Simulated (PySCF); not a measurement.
HOMO energy and vertical ionisation energy

PBE0-D3(BJ)/ma-def2-TZVP single points (PySCF) on relaxed neutral molecules. The ionisation energy is the difference of two SCF energies at the neutral's structure.

| molecule | −ε(HOMO) / eV | vertical ionisation energy / eV |
| --- | --- | --- |
| dimethyl sulfoxide, `CS(C)=O` (C2H6OS) | 6.72 | 8.87 |
| 1-propanethiol, `CCCS` (C3H8S) | 6.78 | ? |
| `O=[PH]1CC=CC1` (C4H7OP) | 7.69 | 9.79 |
| ethylene glycol, `OCCO` (C2H6O2) | 7.77 | 10.15 |
| thioacetic acid, `CC(=O)S` (C2H4OS) | 7.86 | 10.00 |
| methanesulfonic acid, `CS(=O)(=O)O` (CH4O3S) | 9.09 | 11.39 |

Task: Fit a straight line to the complete rows and predict the ionisation energy of 1-propanethiol, `CCCS` (C3H8S).

Result: IE = 1.710 + 1.064·(−ε) (5 points, rms 0.10 eV, correlation 0.993). At 6.78 this gives 8.92 eV; the calculation itself gave 9.07 eV, so the fit is off by 0.15.

(1-propanethiol) Hardware: 1 thread of Arm Neoverse N1, shared with other jobs. Command: `OMP_NUM_THREADS=1 python redox_run.py task.json out`. Structures, frequencies and single points: 6.6 min.
